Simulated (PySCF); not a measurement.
Match the calculated data to a structure.

All candidates are C5H7N.

| technique | computed result |
| --- | --- |
| Triplet | lowest triplet excitation (Tamm–Dancoff): 4.37 eV [TDA B3LYP/def2-SVPD] |
| Rotational structure | rotational constants A, B, C: 12.844, 1.477, 1.400 GHz [PBE0-D3(BJ)/def2-SVP] |
| Couplings | largest of the computed one-bond spin–spin couplings (means over like bonds): 13C–1H +167.2, 13C–1H +157.0, 13C–1H +138.9 (×2), 13C–1H +133.7 (×3), 13C–13C +80.0, 13C–13C +66.4, 13C–13C +47.2, 13C–13C +47.2 Hz [B3LYP/pcJ-1, spin–dipole term left out] |
| 13C NMR | chemical shifts (computed TMS as zero) by class: 141.1 (1 C), 128.3 (1 C), 121.9 (1 C), 23.4 (1 C), 21.1 (1 C) ppm [GIAO PBE0/pcSseg-1] |
| 1H NMR | chemical shifts (computed TMS as zero) by class: 5.79 (1 H), 5.53 (1 H), 2.75 (2 H), 1.85 (3 H) ppm [GIAO PBE0/pcSseg-1] |
| UV, first state | lowest singlet excitation: 6.69 eV (185 nm, f = 0.102) [TDDFT B3LYP/def2-SVPD] |
| XPS | C1s 290.8, C1s 290.9, C1s 291.2, C1s 292.2, C1s 292.4, N1s 404.9 eV [ΔSCF SCAN, pcX-2 on the ionised atom, pcseg-1 elsewhere, spin-free X2C] |

Electronic properties: PySCF, gas phase, density fitting. Levels stand in brackets. Geometry: PBE0-D3(BJ)/def2-SVP, one conformer, isolated molecule. Each NMR value is the plain mean over a class of atoms that symmetry, rotation or inversion makes alike.

Question: Which candidate is it?
A. `[H]/N=C/[C@]12C[C@H]1C2`
B. `C/C=C/CC#N`
C. `C=C(C)CC#N`

Answer: B. It is `C/C=C/CC#N`. Numbering: `[CH3:1]/[CH:2]=[CH:3]/[CH2:4][C:5]#[N:6]`. Its formula, C5H7N, gives 3 degrees of unsaturation: 0 rings and 3 π bonds in the structure found. 5 carbons fall into 5 classes; from least to most shielded: alkene CH carbon [C2] (141.1 ppm), alkene CH carbon [C3] (128.3 ppm), nitrile carbon [C5] (121.9 ppm), sp3 carbon next to a nitrile [C4] (23.4 ppm), allylic carbon [C1] (21.1 ppm). Hydrogen classes from least to most shielded: 1 H on an alkene CH carbon, C2 (5.79 ppm), 1 H on an alkene CH carbon, C3 (5.53 ppm), 2 H on an sp3 carbon next to a nitrile, C4 (2.75 ppm), 3 H on an allylic carbon, C1 (1.85 ppm). The couplings run between: +167.2 Hz, alkene CH carbon [C3] and its hydrogen; +157.0 Hz, alkene CH carbon [C2] and its hydrogen; +138.9 Hz, sp3 carbon next to a nitrile [C4] and its hydrogen (with 1 like pair); +133.7 Hz, allylic carbon [C1] and its hydrogen (with 2 like pairs); +80.0 Hz, alkene CH carbon [C2] and alkene CH carbon [C3]; +66.4 Hz, sp3 carbon next to a nitrile [C4] and nitrile carbon [C5]; +47.2 Hz, alkene CH carbon [C3] and sp3 carbon next to a nitrile [C4]; +47.2 Hz, allylic carbon [C1] and alkene CH carbon [C2]. The core levels belong to: C1s 290.8 eV, alkene CH carbon [C3]; C1s 290.9 eV, alkene CH carbon [C2]; C1s 291.2 eV, allylic carbon [C1]; C1s 292.2 eV, nitrile carbon [C5]; C1s 292.4 eV, sp3 carbon next to a nitrile [C4]; N1s 404.9 eV, nitrile nitrogen [N6]. The hole state at 292.2 eV has ⟨S²⟩ = 0.82 against 0.75, so that value is less sure. The optimised geometry has point group C1 and is an asymmetric top.

The others, at the same levels:
- `C=C(C)CC#N` fails: its computed 13C shifts are 145.6 (1 C), 124.3 (1 C), 121.9 (1 C), 28.3 (1 C), 23.4 (1 C) ppm, core binding energies are C1s 290.5, C1s 291.2, C1s 291.3, C1s 292.3, C1s 292.4, N1s 405.1 eV and 1H shifts are 5.29 (1 H), 5.22 (1 H), 2.77 (2 H), 1.98 (3 H) ppm.
- `[H]/N=C/[C@]12C[C@H]1C2` fails: it has 4 carbon classes against 5; its computed 13C shifts are 176.1 (1 C), 34.5 (2 C), 16.7 (1 C), 16.0 (1 C) ppm, 1H shifts are 9.66 (1 H), 8.31 (1 H), 2.03 (2 H), 1.61 (1 H), 1.02 (2 H) ppm and lowest singlet excitation is 5.24 eV (237 nm, f = 0.004) (against 6.69 eV).

Each candidate is one conformer, not necessarily the lowest. Dipoles, sizes and rotational constants follow the conformer. The torsions of the flexible species, by atom-mapped SMILES:
- `[CH3:1]/[CH:2]=[CH:3]/[CH2:4][C:5]#[N:6]`: C2–C3–C4–C5 -121°
- `[CH2:1]=[C:2]([CH3:3])[CH2:4][C:5]#[N:6]`: C1–C2–C4–C5 121°
- `[H]/[N:2]=[CH:3]/[C@:4]12[CH2:5][C@H:6]1[CH2:7]2`: N2–C3–C4–C5 176°

Time and hardware: 9 timed runs behind this (inputs of 13 atoms) needed 13 to 79 s of wall time each (median 52 s), on one thread of Arm Neoverse N1 or Intel Xeon Platinum 8488C (where recorded). For example: PBE0/pcSseg-1 NMR shielding (3 runs), 13 to 17 s each; B3LYP/pcJ-1 indirect spin-spin coupling, 48 s; PBE0-D3(BJ)/def2-SVP geometry optimisation, 69 s; TDDFT B3LYP/def2-SVPD (2 runs), 59 to 79 s each. Each time covers all that its run computed. Some hosts were shared with other jobs, which can slow a run.
